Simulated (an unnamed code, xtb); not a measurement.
Bond length: GFN2-xTB against B3LYP (VWN5) for 11 species with Cl–Si bonds (Å; each level at its own relaxed geometries; xtb for GFN2-xTB; the unnamed code for the rest; where no basis is named, def2-TZVP; DFT functionals carry a dispersion term only where D3 is named).

```json
[
 {"species": "Cl2H2O2Si2, Cl[Si@H]1O[Si@H](Cl)O1 (C2h), singlet", "quantity": "mean Cl–Si bond", "GFN2-xTB": "1.960", "PBE": "2.041", "B3LYP (VWN5)": "2.037", "GFN2-xTB − B3LYP (VWN5)": "-0.077"},
 {"species": "ClH5OSi2 (SMILES [SiH3]O[SiH2]Cl), singlet", "quantity": "mean Cl–Si bond", "GFN2-xTB": "2.003", "PBE": "2.069", "B3LYP (VWN5)": "2.068", "GFN2-xTB − B3LYP (VWN5)": "-0.064"},
 {"species": "C2H6Cl2Si (SMILES C[Si@H](Cl)CCl), singlet", "quantity": "mean Cl–Si bond", "GFN2-xTB": "2.024", "PBE": "2.084", "B3LYP (VWN5)": "2.083", "GFN2-xTB − B3LYP (VWN5)": "-0.059"},
 {"species": "CH7ClSi2 (SMILES C[SiH2][SiH2]Cl), singlet", "quantity": "mean Cl–Si bond", "GFN2-xTB": "2.033", "PBE": "2.087", "B3LYP (VWN5)": "2.087", "GFN2-xTB − B3LYP (VWN5)": "-0.054"},
 {"species": "Si(Me)3Cl (SMILES C[Si](C)(C)Cl), singlet", "quantity": "mean Cl–Si bond", "GFN2-xTB": "2.045", "PBE": "2.097", "B3LYP (VWN5)": "2.097", "GFN2-xTB − B3LYP (VWN5)": "-0.052"},
 {"species": "Cl2H4O2Si2 (SMILES O[Si@H](Cl)[Si@H](O)Cl), singlet", "quantity": "mean Cl–Si bond", "GFN2-xTB": "2.039", "PBE": "2.095", "B3LYP (VWN5)": "2.090", "GFN2-xTB − B3LYP (VWN5)": "-0.052"},
 {"species": "CH4Cl2Si (SMILES C[SiH](Cl)Cl), singlet", "quantity": "mean Cl–Si bond", "GFN2-xTB": "2.021", "PBE": "2.066", "B3LYP (VWN5)": "2.064", "GFN2-xTB − B3LYP (VWN5)": "-0.043"},
 {"species": "SiOCl2, singlet", "quantity": "mean Cl–Si bond", "GFN2-xTB": "1.981", "PBE": "2.026", "B3LYP (VWN5)": "2.019", "GFN2-xTB − B3LYP (VWN5)": "-0.039"},
 {"species": "SiFCl3, singlet", "quantity": "mean Cl–Si bond", "GFN2-xTB": "1.994", "PBE": "2.032", "B3LYP (VWN5)": "2.028", "GFN2-xTB − B3LYP (VWN5)": "-0.034"},
 {"species": "SiCl3(OH), singlet", "quantity": "mean Cl–Si bond", "GFN2-xTB": "2.009", "PBE": "2.044", "B3LYP (VWN5)": "2.041", "GFN2-xTB − B3LYP (VWN5)": "-0.032"},
 {"species": "SiCl4, singlet", "quantity": "mean Cl–Si bond", "GFN2-xTB": "2.014", "PBE": "2.039", "B3LYP (VWN5)": "2.036", "GFN2-xTB − B3LYP (VWN5)": "-0.022"}
]
```

Over these rows GFN2-xTB lies above B3LYP (VWN5) in 0 and below it in 11. Mean signed difference -0.048 Å (median -0.052), mean absolute 0.048 Å. Range: -0.077 (Cl2H2O2Si2, Cl[Si@H]1O[Si@H](Cl)O1 (C2h), singlet) to -0.022 (SiCl4, singlet); nearest: SiCl4, singlet.

B3LYP (VWN5) is itself an approximate functional, so these are differences between two approximations. How the rows were picked: each rests on the lowest structure that B3LYP (VWN5) found for a species, here main-group singlets alone whose bonds of this kind lie within 0.06 Å of each other, and only if it has the bonds drawn (isomer and cluster sets apart). 12 such values of this class stand on points that pass the checks (modes over 15 cm⁻¹, clear bonding, no singlet with degenerate open orbitals and, where defined, T1 under 0.022 for singlets or 0.03 for open shells and <S²> within 0.1 of the pure value); species with a large T1 in CCSD(T) are not taken. For 11 of them GFN2-xTB reaches like points (same bonds, angles within 12°, torsions within 30°, angle sums at three-coordinate atoms within 8°) that pass too; the other 1 are left out, so the spread may be understated. All of them are shown. Differences are taken before rounding.
